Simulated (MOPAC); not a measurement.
# PM7 run of CH3FN2 (SMILES [H]/N=C(/N)F)

Aim: the vertical ionisation energy of CH3FN2 at PM7, from 2 runs. 

The calculation is run with MOPAC 23.2.5.

6 further runs of the same task are left out: 6 set aside as unsound or not needed.

## 1. Starting point

CH3FN2 has 7 atoms, charge 0, and is taken as a singlet. SMILES: `[H]/N=C(/N)F`. Geometry: optimised at PM7. This is one conformer, not always the lowest.

Bond lengths: N1–C2 1.279 Å, C2–N3 1.384 Å, C2–F4 1.340 Å, N1–H5 1.003 Å, N3–H6 1.007 Å, N3–H7 1.001 Å. Angles: N1–C2–N3 123.9°, N1–C2–F4 124.1°, N3–C2–F4 111.9°, C2–N1–H5 123.2°, C2–N3–H6 117.1°, C2–N3–H7 120.4°, H6–N3–H7 116.3°.

## 2. The harmonic vibrations at PM7

File input.mop:

```
THERMO(200,600,200) FORCE PM7 THREADS=1 AUX(PRECISION=6)
CH3FN2

N -0.850068 1 1.044643 1 -0.328831 1
C -0.246495 1 -0.074408 1 -0.194657 1
N 0.808081 1 -0.283983 1 0.676670 1
F -0.593217 1 -1.197333 1 -0.838421 1
H -1.671296 1 1.161004 1 -0.892586 1
H 1.198117 1 0.527211 1 1.127280 1
H 1.428677 1 -1.057318 1 0.543053 1
```

Run with:

```
mopac input.mop
```

input.out, cut to the lines that bear on the results:

```text
MOPAC v23.2.5
PM7 CALCULATION RESULTS
[...]
           Empirical Formula: C H3 N2 F  =     7 atoms
      MOLECULAR POINT GROUP   :   C1
[...]
 DIPOLE           X         Y         Z       TOTAL
 POINT-CHG.     1.142     1.353    -0.581     1.863
 HYBRID         0.468    -0.682    -0.332     0.891
 SUM            1.610     0.671    -0.913     1.968
          GRADIENT NORM =   0.02258
[...]
          ZERO POINT ENERGY      28.580 KCAL/MOL
[...]
 FREQUENCY           291.33         N 3 -- H 7         +54.6% (124.0%)      0.0%
[...]
 FREQUENCY           454.70         N 1 -- C 2         +25.1% ( 97.4%)      0.2%
[...]
 FREQUENCY          1887.46         N 1 -- C 2         +44.6% ( 93.1%)     98.7%
[...]
 FREQUENCY          2784.85         N 3 -- H 6         +85.6% ( 94.0%)     99.8%
[...]
 FREQUENCY          2799.32         N 1 -- H 5         +90.3% ( 95.3%)     98.9%
[...]
 FREQUENCY          2806.55         N 3 -- H 7         +79.9% ( 89.0%)     99.1%
[...]
   TEMP. (K)   PARTITION FUNCTION   H.O.F.    ENTHALPY  HEAT CAPACITY ENTROPY
                                   KCAL/MOL   CAL/MOLE    CAL/K/MOL  CAL/K/MOL
 298.00  VIB.     0.2017D+01                   932.5064     8.2154     4.5237
         ROT.     0.3562D+05                   888.2803     2.9808    23.8082
         INT.     0.7186D+05                  1820.7867    11.1962    28.3319
         TRA.     0.4725D+27                  1480.4672     4.9680    38.2931
         TOT.                      -33.301    3301.2539    16.1643    66.6250
 200.00  VIB.     0.1288D+01                   292.7589     4.7309     1.9666
         ROT.     0.1959D+05                   596.1613     2.9808    22.6195
[...]
           FORCE CONSTANT IN CARTESIAN COORDINATES (Millidynes/A)
    ATOM   CHEMICAL       X               Y               Z
   NUMBER   SYMBOL  FORCE CONSTANT  FORCE CONSTANT  FORCE CONSTANT
      1       N       13.552534        4.524921        0.797379
      2       C       16.778600       11.300237        2.151574
      3       N        8.744353        9.563533        0.810236
      4       F        3.337141        6.267936        0.283535
      5       H        2.203886        2.860122        0.336150
      6       H        1.651233        3.761150        0.205461
      7       H        4.116782        1.127322        0.390870
[...]
 * JOB ENDED NORMALLY *
[...]
```

Wall time 0.08 s (1 thread of Arm Neoverse V2, shared host).

## 3. The doublet cation: a single-point energy at PM7

File mol.mop:

```
PM7 CHARGE=1 1SCF DISP AUX(PRECISION=6) T=10M THREADS=1
CH3FN2 energy

N -0.850068 1 1.044643 1 -0.328831 1
C -0.246495 1 -0.074408 1 -0.194657 1
N 0.808081 1 -0.283983 1 0.676670 1
F -0.593217 1 -1.197333 1 -0.838421 1
H -1.671296 1 1.161004 1 -0.892586 1
H 1.198117 1 0.527211 1 1.127280 1
H 1.428677 1 -1.057318 1 0.543053 1
```

Run with:

```
mopac mol.mop
```

mol.out, cut to the lines that bear on the results:

```text
MOPAC v23.2.5
PM7 CALCULATION RESULTS
[...]
           Empirical Formula: C H3 N2 F  =     7 atoms
      MOLECULAR POINT GROUP   :   C1
[...]
     SCF FIELD WAS ACHIEVED
[...]
                              SUM =        191.75028 KCAL/MOL = FINAL HEAT OF FORMATION
          TOTAL ENERGY            =       -991.44396 EV
          ELECTRONIC ENERGY       =      -2529.85524 EV
          CORE-CORE REPULSION     =       1538.41128 EV
          COSMO AREA              =         88.47 SQUARE ANGSTROMS
          COSMO VOLUME            =         69.87 CUBIC ANGSTROMS
          IONIZATION POTENTIAL    =         17.559057 EV
          ALPHA SOMO LUMO (EV)    =        -18.209 -6.473
          BETA  SOMO LUMO (EV)    =        -17.559 -9.326
          NO. OF ALPHA ELECTRONS  =         12
          NO. OF BETA  ELECTRONS  =         11
          MOLECULAR WEIGHT        =         62.0465         POINT GROUP:  C1
[...]
                             CARTESIAN COORDINATES
   1    N       -0.850068000     1.044643000    -0.328831000
   2    C       -0.246495000    -0.074408000    -0.194657000
   3    N        0.808081000    -0.283983000     0.676670000
   4    F       -0.593217000    -1.197333000    -0.838421000
   5    H       -1.671296000     1.161004000    -0.892586000
   6    H        1.198117000     0.527211000     1.127280000
   7    H        1.428677000    -1.057318000     0.543053000
           Empirical Formula: C H3 N2 F  =     7 atoms
      MOLECULAR POINT GROUP   :   C1
[...]
              NET ATOMIC CHARGES AND DIPOLE CONTRIBUTIONS
  ATOM NO.   TYPE          CHARGE      No. of ELECS.   s-Pop       p-Pop
    1          N          -0.251968        5.2520     1.71021     3.54175
    2          C           0.390922        3.6091     1.07709     2.53199
    3          N          -0.079384        5.0794     1.51757     3.56181
    4          F          -0.089519        7.0895     1.97318     5.11633
    5          H           0.347132        0.6529     0.65287
    6          H           0.339861        0.6601     0.66014
    7          H           0.342955        0.6570     0.65704
 DIPOLE           X         Y         Z       TOTAL
 POINT-CHG.     3.108     1.230     2.358     4.091
 HYBRID        -0.069    -0.616    -0.360     0.716
 SUM            3.039     0.614     1.998     3.688
[...]
                    (S**2)  =    0.847244
[...]
 * JOB ENDED NORMALLY *
[...]
```

It took 0.02 s on 1 thread of Arm Neoverse V2, shared host.

## 4. Results

Level: PM7.

```
                                          quantity           value
                     run 2, PM7: heat of formation  -33.3 kcal/mol
            run 2, PM7: lowest harmonic wavenumber        291 cm⁻¹
           run 2, PM7: highest harmonic wavenumber       2807 cm⁻¹
                     run 2, PM7: zero-point energy    119.6 kJ/mol
                      doublet cation: total energy    -36.43489 Eh
        doublet cation: HOMO energy (over α and β)       -17.56 eV
        doublet cation: LUMO energy (over α and β)        -9.33 eV
                 doublet cation: dispersion energy    -0.59 kJ/mol
                 doublet cation: heat of formation  191.8 kcal/mol
                              doublet cation: ⟨S²⟩           0.847
vertical ionisation energy (to the doublet cation)        9.759 eV
```

**Reading.** The vertical ionisation energy comes to 9.76 eV (225 kcal/mol). All 15 modes (run 2, PM7) are real, so the shape is a minimum at this level.
